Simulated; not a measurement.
Consider the substitution at a C–C bond: `C=CC(C)Cl` + `COCO` → `C=COCOC` + `CCCl`.

Program: an electronic-structure code. Geometries: PBE0-D4/def2-TZVP. ΔE: electronic, gas phase. CCSD(T)/CBS adds triple-zeta CCSD(T) − MP2 to the extrapolated MP2 energy (def2 sets, frozen cores). This one scheme is used for every species. Functionals use def2-TZVPP. B3LYP here is the variant with VWN-RPA as its local correlation; programs differ in this. Each species was taken in one conformer, which may not be the lowest.

```tsv
level	ΔE (kcal/mol)	difference from CCSD(T)/CBS
PBE-D4	5.3	-2.5
r2SCAN-D4	5.1	-2.7
PBE0-D4	6.0	-1.8
B3LYP-D4	5.3	-2.5
ωB97X-V	5.5	-2.3
ωB97M-V	6.2	-1.6
B2PLYP	5.9	-1.9
PBE	4.9	-2.9
r2SCAN	5.1	-2.7
PBE0	5.6	-2.2
B3LYP	4.6	-3.2
HF/def2-TZVPP	4.9	-2.9
MP2/def2-TZVPP	8.6	0.8
SCS-MP2/def2-TZVPP	7.7	-0.1
CCSD/def2-TZVPP	7.2	-0.6
CCSD(T)/def2-TZVPP	7.3	-0.5
HF/def2-QZVPP	4.8	-3.0
MP2/def2-QZVPP	8.9	1.1
SCS-MP2/def2-QZVPP	8.0	0.2
HF/CBS(def2)	4.8	-3.0
MP2/CBS(def2)	9.2	1.4
CCSD/CBS(def2)	7.7	-0.1
CCSD(T)/CBS	7.8	0
```

Largest T1 diagnostic among the species: 0.012.

In def2-TZVPP, CCSD(T) changes the Hartree–Fock value by +2.4 kcal/mol (the triples alone add +0.1 kcal/mol) and MP2 changes it by +3.7 kcal/mol. The D4 term adds +0.8 kcal/mol with B3LYP and +0.4 kcal/mol with PBE0; it sums over pairs of atoms, weighted by their polarisabilities, and B3LYP, whose exchange is more repulsive, gets the larger term.

CCSD(T)/CBS has its own doubt, a few kJ/mol and more with outer-core shells, so smaller differences from it don't rank the levels.

Wall-clock times of runs on species here (8 to 14 atoms): PBE-D4/def2-TZVPP single point (4 runs), 1.9 to 2.6 s each on 2 to 4 threads, plus one NVIDIA H100 GPU for one of the runs; PBE0-D4/def2-TZVP vibrational analysis (2 runs), 66 s to 2.8 min each on 2 to 4 threads. They ran on AMD EPYC 7R13 or Arm Neoverse V1. The hosts and some GPUs were shared, and the program was a development build.
